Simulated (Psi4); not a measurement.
# UMP2/6-311+G(d,p) (density fitting, density fitting for correlation, sweep point 7) run of CH (SMILES [CH])

What is the vertical ionisation energy of CH at UMP2/6-311+G** (density fitting, density fitting for correlation, sweep point 7)? 

The calculation is run with Psi4 1.11.

## (1) The molecule

The species is CH (2 atoms), meant as a doublet with charge 0. As SMILES, `[CH]`. Geometry: relaxed at GFN2-xTB.

Bond lengths: C1–H2 1.114 Å.

## (2) The energy at UMP2/6-311+G(d,p) (density fitting, density fitting for correlation, sweep point 7)

File calc.inp:

```
memory 1600 MB

molecule molecule1 {
  0 2
  C      0.000000     0.000000     0.000000
  H      0.000000     0.000000     1.114340
  units angstrom
  symmetry c1
}

set basis 6-311+G**
set reference uhf
set puream true
set scf_type df
set num_frozen_docc 1
set maxiter 150

energy("mp2")
```

The run is started by

```sh
psi4 -n 1 calc.inp calc.out
```

calc.out:

```text
[...]
  Running in c1 symmetry.
[...]
  Nuclear repulsion =    2.849276938833749
[...]
  Multiplicity = 2
[...]
  Nalpha       = 4
  Nbeta        = 3
[...]
    Number of basis functions: 28
[...]
   @DF-UHF iter   1:   -38.26608854320565   -7.97874e-01   4.17885e-03 DIIS/ADIIS
[...]
   @DF-UHF iter  12:   -38.27828334098110   -1.77636e-13   2.66387e-09 DIIS
[...]
   @S^2 Observed:                7.571660201E-01
[...]
    Orbital Energies [Eh]
    ---------------------
    Alpha Occupied:
       1A    -11.325382     2A     -0.881890     3A     -0.473647
       4A     -0.423770
    Alpha Virtual:
       5A      0.020519     6A      0.082057     7A      0.123086
       8A      0.129914     9A      0.157244    10A      0.256424
      11A      0.557193    12A      0.682718    13A      0.737862
      14A      0.771714    15A      0.829691    16A      1.307473
      17A      1.333156    18A      1.535914    19A      1.536847
      20A      1.810717    21A      2.108255    22A      2.110325
      23A      2.706014    24A      2.783490    25A      3.035070
[...]
  @DF-UHF Final Energy:   -38.27828334098110
   => Energetics <=
    Nuclear Repulsion Energy =              2.8492769388337487
    One-Electron Energy =                 -56.6274782867159843
    Two-Electron Energy =                  15.4999180069011402
    Total Energy =                        -38.2782833409810976
  UHF NO Occupations:
  HONO-2 :    2  A 1.9995629
  HONO-1 :    3  A 1.9968495
[...]
 Multipole Moments:
 ------------------------------------------------------------------------------------
     Multipole            Electronic (a.u.)      Nuclear  (a.u.)        Total (a.u.)
 ------------------------------------------------------------------------------------
 L = 1.  Multiply by 2.5417464519 to convert [e a0] to [Debye]
 Dipole X            :          0.0000000            0.0000000            0.0000000
 Dipole Y            :         -0.0000000            0.0000000           -0.0000000
 Dipole Z            :         -0.2900543            0.9637212            0.6736669
 Magnitude           :                                                    0.6736669
[...]
```

Wall time 3.3 s (1 thread of Intel Xeon Platinum 8488C (Sapphire Rapids), shared host); peak memory 0.19 GiB.

## (3) The singlet cation at the same level

File ch.in:

```
memory 1600 MB

molecule molecule1 {
  1 1
  C      0.000000     0.000000     0.000000
  H      0.000000     0.000000     1.114340
  symmetry c1
}

set {
  basis 6-311+G**
  puream true
  scf_type df
  num_frozen_docc 1
}

E = energy('mp2')
```

The run is started by

```sh
psi4 ch.in ch.out -n 1
```

ch.out:

```text
[...]
  Running in c1 symmetry.
[...]
  Nuclear repulsion =    2.849276938833749
[...]
  Multiplicity = 1
[...]
  Nalpha       = 3
  Nbeta        = 3
[...]
    Number of basis functions: 28
[...]
   @DF-RHF iter   1:   -37.84506668471863   -3.76852e-01   9.54815e-03 DIIS/ADIIS
[...]
   @DF-RHF iter   8:   -37.90476991762385   -3.48876e-12   7.81288e-09 DIIS
[...]
    Orbital Energies [Eh]
    ---------------------
    Doubly Occupied:
       1A    -11.836763     2A     -1.254383     3A     -0.876121
    Virtual:
       4A     -0.331844     5A     -0.331844     6A     -0.129775
       7A     -0.062254     8A     -0.057313     9A     -0.057313
      10A     -0.007085    11A      0.269150    12A      0.402001
      13A      0.402001    14A      0.426349    15A      0.493868
      16A      0.939800    17A      0.939800    18A      1.155529
      19A      1.155529    20A      1.427732    21A      1.726785
      22A      1.726785    23A      2.315193    24A      2.401834
      25A      2.617608    26A      2.617608    27A      3.105587
[...]
  @DF-RHF Final Energy:   -37.90476991762385
   => Energetics <=
    Nuclear Repulsion Energy =              2.8492769388337487
    One-Electron Energy =                 -53.5735607330444523
    Two-Electron Energy =                  12.8195138765868553
    Total Energy =                        -37.9047699176238524
[...]
 Multipole Moments:
 ------------------------------------------------------------------------------------
     Multipole            Electronic (a.u.)      Nuclear  (a.u.)        Total (a.u.)
 ------------------------------------------------------------------------------------
 L = 1.  Multiply by 2.5417464519 to convert [e a0] to [Debye]
 Dipole X            :          0.0000000            0.0000000            0.0000000
 Dipole Y            :         -0.0000000            0.0000000           -0.0000000
 Dipole Z            :         -0.2010029            0.9637212            0.7627183
 Magnitude           :                                                    0.7627183
[...]
```

Wall time 3.3 s (1 thread of Intel Xeon Platinum 8488C (Sapphire Rapids), shared host); peak memory 0.2 GiB.

## (4) Summary of results

Level: UMP2/6-311+G** (density fitting, density fitting for correlation, sweep point 7), 1 core orbital frozen.

```
                                                              quantity         value
                                              doublet CH: total energy  -38.36400 Eh
doublet CH: HOMO energy (Hartree–Fock orbitals) (highest over α and β)     -11.53 eV
 doublet CH: LUMO energy (Hartree–Fock orbitals) (lowest over α and β)       0.56 eV
                doublet CH: correlation energy (1 core orbital frozen)     -85.7 mEh
                         doublet CH: ⟨S²⟩ of the reference determinant         0.757
                                          singlet cation: total energy  -37.97804 Eh
                   singlet cation: HOMO energy (Hartree–Fock orbitals)     -23.84 eV
                   singlet cation: LUMO energy (Hartree–Fock orbitals)      -9.03 eV
                 singlet cation: HOMO–LUMO gap (Hartree–Fock orbitals)      14.81 eV
            singlet cation: correlation energy (1 core orbital frozen)     -73.3 mEh
                    vertical ionisation energy (to the singlet cation)     10.503 eV
```

The vertical ionisation energy comes to 10.50 eV (1013 kJ/mol). Only the singlet of the ionised species was computed; a triplet could lie lower.
